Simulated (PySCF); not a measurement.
# MP2, SCS-MP2 and SOS-MP2 from spin components

System: CHO (SMILES [CH-]=O), charge -1, singlet, at the geometry of the source list. Level: PySCF with MP2/cc-pVTZ. Sums are taken with unrounded values, so a last digit can differ.

Input for PySCF:
```python
from pyscf import gto, scf, mp

mol = gto.M(
    atom='''
O     0.00000000    0.31146300    1.00926000
C     0.00000000    0.31146300   -0.21085500
H     0.00000000   -0.62292700   -0.79840500
''',
    basis='cc-pvtz',
    charge=-1,
    verbose=4,
    max_memory=1800,
)

mf = scf.RHF(mol)
mf.kernel()

pt = mp.MP2(mf, frozen=2)
pt.kernel()
print('E(MP2) = %.10f' % pt.e_tot)
```

It gave an SCF energy of -113.237928 Eh, a same-spin correlation energy of -0.097309 Eh and an opposite-spin one of -0.297174 Eh.

Q: Work out the MP2, SCS-MP2 (6/5 and 1/3) and SOS-MP2 (1.3 and 0) correlation and total energies.

A: MP2: -0.297174 + (-0.097309) = -0.394483 Eh, total -113.632411 Eh, as the program printed. SCS-MP2: 1.2 × (-0.297174) + (-0.097309)/3 = -0.389045 Eh, total -113.626972 Eh. SOS-MP2: 1.3 × (-0.297174) = -0.386326 Eh, total -113.624253 Eh. Opposite spins carry 75 % of the MP2 correlation; same-spin pairs are already kept apart by exchange.
